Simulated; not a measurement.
PBE against CCSD(T) for LiF. Each level is taken at its own relaxed geometries (where no basis is named, def2-TZVP; correlated levels with the program's default frozen cores; DFT functionals carry a dispersion term only where D3 is named; B3LYP without a tag has the VWN-RPA local term).

The structure compared is the lowest at CCSD(T) among those that both levels reach and that pass the checks made (modes over 15 cm⁻¹, clear bonding, no singlet with degenerate open orbitals and, where defined, T1 under 0.022 for singlets or 0.03 for open shells and <S²> within 0.1 of the pure value). Its geometry at CCSD(T):

```xyz
2

Li    -0.4032    -0.3455    -0.5765
F      0.4032     0.3455     0.5765
```
Charge 0, spin multiplicity 1.

```tsv
quantity	BLYP/6-31G*	B3LYP/6-31G*	PBE	r2SCAN	r2SCANh	B3LYP (VWN5)	PBE0	CCSD(T)
mean F–Li bond of the singlet (Å)	1.561	1.552	(withheld)	1.569	1.565	1.562	1.560	1.568
highest mode of the singlet (cm⁻¹)	986	1015	(withheld)	910	917	926	928	923
```

Question: Estimate the withheld PBE values from the levels shown.

Answer: 
- mean F–Li bond of the singlet (Å), PBE: 1.572
- highest mode of the singlet (cm⁻¹), PBE: 902

PBE − CCSD(T): mean F–Li bond of the singlet (Å) +0.004; highest mode of the singlet (cm⁻¹) -21.

Singlets are restricted at CCSD(T). Singlets are unrestricted at BLYP/6-31G*, B3LYP/6-31G*, PBE, r2SCAN, r2SCANh, B3LYP (VWN5), PBE0. CCSD(T) started from a stationary point reached with r2SCANh/def2-TZVP. Multiplicity 3 is left out (unconverged or unlike at the two levels, or too high above the lowest end found). Multiplicity 5 is left out (unconverged or unlike at the two levels, or too high above the lowest end found). 

CCSD(T) is a level with limits of its own, so these are differences from it and not errors. Differences are taken before rounding.
CCSD(T): Frozen core orbitals: 1, fewer than the noble-gas cores hold.
Bonds are judged by distance (1.2 times the sum of covalent radii, 1.32 for bridging hydrogen, 1.5 where pieces are held stiffly; atoms across a flat four-ring of two O, N, S or halogen bridges, and doubly bridged s-block atoms, are not joined).
